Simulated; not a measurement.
Input file:

```yaml
crystal:
  periodic: [false, false, false]
  atoms:
    - {symbol: W, position_ang: [0.000000, 0.000000, 0.000000]}
    - {symbol: Cl, position_ang: [0.000000, 0.000000, 3.022000]}
basis:
  gaussian: {orbitals: def2-SVP, fitting: {mean_field: def2-universal-jkfit}}
magnetization: {spin_polarized: false, initial_magnetization: 1}
hamiltonian: {xc: r2scan}
correlation: {active_space: {window: {electrons: 3, orbitals: 3}}}
```

```sh
$ dft run in.yaml --threads 1 --pin off --events-out ev --progress --plain --max-ram 2393MiB
```

How does this run end?

Refused. The input was made wrong on purpose (active space on a functional), so the run isn't a sound calculation of what was asked.
```
Error: invalid value for `correlation.active_space`: it starts from restricted Hartree–Fock orbitals; set hamiltonian.xc: hf without magnetization.spin_polarized
```

Run time: the calculation behind this (2 atoms in its input) lasted 0.03 s of wall time on one thread of Arm Neoverse V2. The host was shared, and the program was a development build.
